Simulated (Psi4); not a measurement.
# SiH2O2 (SMILES O[Si]O) at HF/cc-pVTZ

What is the vertical ionisation energy of SiH2O2 at HF/cc-pVTZ? 

Program for the calculation: Psi4 1.11.

4 further runs of the same task are left out: 4 set aside as unsound or not needed. Runs told in other sessions of the task aren't counted.

**1. The system as given**

The species is SiH2O2 (5 atoms), meant as a singlet with charge 0. SMILES: `O[Si]O`. Geometry: relaxed at PBE0-D4/def2-TZVP. This is one conformer, not always the lowest.

Bond lengths: O1–Si2 1.642 Å, Si2–O3 1.663 Å, O1–H4 0.964 Å, O3–H5 0.960 Å. Angles: O1–Si2–O3 99.4°, Si2–O1–H4 117.5°, Si2–O3–H5 116.1°.

**2. A single-point energy at HF/cc-pVTZ**

run.py reads:

```python
import psi4

psi4.set_memory('1600 MB')
psi4.set_num_threads(1)
psi4.set_output_file('psi4.out', False)

molecule = psi4.geometry("""
0 1
O     -2.72725274    -0.19955508    -0.51967468
Si    -0.40062194    -1.49534028     1.07279752
O      1.95775627     0.35432365     0.12963521
H     -2.32795361     1.22624328    -1.58000001
H      3.59255834    -0.02475541     0.81900730
units bohr
symmetry c1
""")

psi4.set_options({
    'puream': True,
    'scf_type': 'pk',
    'd_convergence': 1e-06,
    'e_convergence': 1e-06,
})

e_tot = psi4.energy('hf/cc-pVTZ')
print('E =', round(e_tot, 9))
for k, v in sorted(psi4.core.scalar_variables().items()):
    print(f'{k:45s} {v:18.10f}')
```

On the command line:

```sh
$ python run.py
```

psi4.out:

```text
[...]
  Running in c1 symmetry.
[...]
  Nuclear repulsion =  103.646253707904961
[...]
  Multiplicity = 1
[...]
  Nalpha       = 16
  Nbeta        = 16
[...]
    Number of basis functions: 122
[...]
   @RHF iter   1:  -439.82820679978539   -9.08077e-01   4.99507e-03 DIIS/ADIIS
[...]
   @RHF iter   8:  -439.96761169237817   -5.92704e-08   4.69391e-07 DIIS
[...]
    Orbital Energies [Eh]
    ---------------------
    Doubly Occupied:
       1A    -68.809539     2A    -20.567454     3A    -20.561547
       4A     -6.151581     5A     -4.254510     6A     -4.254306
       7A     -4.253345     8A     -1.362749     9A     -1.331471
      10A     -0.755467    11A     -0.709154    12A     -0.590507
      13A     -0.552864    14A     -0.551580    15A     -0.508204
      16A     -0.354643
[...]
  @RHF Final Energy:  -439.96761169237817
   => Energetics <=
    Nuclear Repulsion Energy =            103.6462537079049611
    One-Electron Energy =                -816.0898520354734273
    Two-Electron Energy =                 272.4759866351902815
    Total Energy =                       -439.9676116923781706
[...]
 Multipole Moments:
 ------------------------------------------------------------------------------------
     Multipole            Electronic (a.u.)      Nuclear  (a.u.)        Total (a.u.)
 ------------------------------------------------------------------------------------
 L = 1.  Multiply by 2.5417464519 to convert [e a0] to [Debye]
 Dipole X            :         -0.2994201            0.9827718            0.6833517
 Dipole Y            :         -0.9361936            1.2000747            0.2638811
 Dipole Z            :          0.6868790           -0.7406014           -0.0537225
 Magnitude           :                                                    0.7344991
[...]
```

The script printed:

```text
E = -439.967611692
CURRENT ENERGY                                   -439.9676116924
CURRENT REFERENCE ENERGY                         -439.9676116924
DD SOLVATION ENERGY                                 0.0000000000
HF KINETIC ENERGY                                 439.7789546200
HF POTENTIAL ENERGY                              -879.7465663123
HF TOTAL ENERGY                                  -439.9676116924
HF VIRIAL RATIO                                     2.0004289816
NUCLEAR REPULSION ENERGY                          103.6462537079
ONE-ELECTRON ENERGY                              -816.0898520355
PCM POLARIZATION ENERGY                             0.0000000000
PE ENERGY                                           0.0000000000
SCF ITERATION ENERGY                             -439.9676116924
SCF ITERATIONS                                      8.0000000000
SCF TOTAL ENERGY                                 -439.9676116924
TWO-ELECTRON ENERGY                               272.4759866352
```

It took 6.3 s on 1 thread of AMD EPYC 9B14 (Zen 4), shared host; peak memory 0.82 GiB.

**3. The doublet cation, same level**

calc.py reads:

```python
import psi4

psi4.set_memory(1600000000)
psi4.set_num_threads(1)
psi4.core.set_output_file('psi4.out', False)

m = psi4.geometry("""
1 2
O     -2.72725274    -0.19955508    -0.51967468
Si    -0.40062194    -1.49534028     1.07279752
O      1.95775627     0.35432365     0.12963521
H     -2.32795361     1.22624328    -1.58000001
H      3.59255834    -0.02475541     0.81900730
units au
symmetry c1
""")

psi4.set_options({
    'basis': 'cc-pVTZ',
    'reference': 'uhf',
    'puream': True,
    'scf_type': 'pk',
    'd_convergence': 1e-06,
    'e_convergence': 1e-06,
    'maxiter': 100,
})

energy_value, wavefunction = psi4.energy('scf', return_wfn=True)
print(f'total energy {energy_value:.8f} hartree = {energy_value * 27.211386:.5f} eV')
```

On the command line:

```sh
$ python calc.py
```

psi4.out:

```text
[...]
  Running in c1 symmetry.
[...]
  Nuclear repulsion =  103.646253707904961
[...]
  Multiplicity = 2
[...]
  Nalpha       = 16
  Nbeta        = 15
[...]
    Number of basis functions: 122
[...]
   @UHF iter   1:  -439.49075897236548   -5.70630e-01   4.89214e-03 DIIS/ADIIS
[...]
   @UHF iter  10:  -439.64874666665111   -2.07206e-07   7.37922e-07 DIIS
[...]
   @S^2 Observed:                7.591784928E-01
[...]
    Orbital Energies [Eh]
    ---------------------
    Alpha Occupied:
       1A    -69.170229     2A    -20.844159     3A    -20.814038
       4A     -6.506971     5A     -4.614286     6A     -4.609423
       7A     -4.606137     8A     -1.625867     9A     -1.583403
      10A     -1.023466    11A     -0.964372    12A     -0.867469
      13A     -0.804769    14A     -0.794780    15A     -0.751460
      16A     -0.725300
    Alpha Virtual:
      17A     -0.204130    18A     -0.117899    19A     -0.057687
      20A     -0.009485    21A      0.020437    22A      0.068701
      23A      0.133030    24A      0.162825    25A      0.171038
[...]
  @UHF Final Energy:  -439.64874666665111
   => Energetics <=
    Nuclear Repulsion Energy =            103.6462537079049611
    One-Electron Energy =                -806.9256620522212415
    Two-Electron Energy =                 263.6306616776651595
    Total Energy =                       -439.6487466666511068
  UHF NO Occupations:
  HONO-2 :   14  A 1.9995078
  HONO-1 :   15  A 1.9964293
  HONO-0 :   16  A 1.0000000
  LUNO+0 :   17  A 0.0035707
  LUNO+1 :   18  A 0.0004922
[...]
 Multipole Moments:
 ------------------------------------------------------------------------------------
     Multipole            Electronic (a.u.)      Nuclear  (a.u.)        Total (a.u.)
 ------------------------------------------------------------------------------------
 L = 1.  Multiply by 2.5417464519 to convert [e a0] to [Debye]
 Dipole X            :         -0.1896968            0.9827718            0.7930750
 Dipole Y            :         -2.0050221            1.2000747           -0.8049474
 Dipole Z            :          1.5767399           -0.7406014            0.8361385
 Magnitude           :                                                    1.4057154
[...]
```

On the terminal:

```text
total energy -439.64874667 hartree = -11963.45175 eV
```

Wall time 7.2 s (1 thread of AMD EPYC 9B14 (Zen 4), shared host); peak memory 0.81 GiB.

**4. Results**

At HF/cc-pVTZ:

```
                                          quantity          value
                      singlet SiH2O2: total energy  -439.96761 Eh
                     singlet SiH2O2: dipole moment         1.87 D
                       singlet SiH2O2: HOMO energy       -9.65 eV
                       singlet SiH2O2: LUMO energy        2.12 eV
                     singlet SiH2O2: HOMO–LUMO gap       11.77 eV
                      doublet cation: total energy  -439.64875 Eh
doublet cation: HOMO energy (highest over α and β)      -19.74 eV
 doublet cation: LUMO energy (lowest over α and β)       -7.81 eV
                              doublet cation: ⟨S²⟩          0.759
vertical ionisation energy (to the doublet cation)       8.677 eV
```

The vertical ionisation energy comes to 8.68 eV (837 kJ/mol). The negative HOMO energy of the first species, 9.65 eV, lies 0.97 eV above that difference.
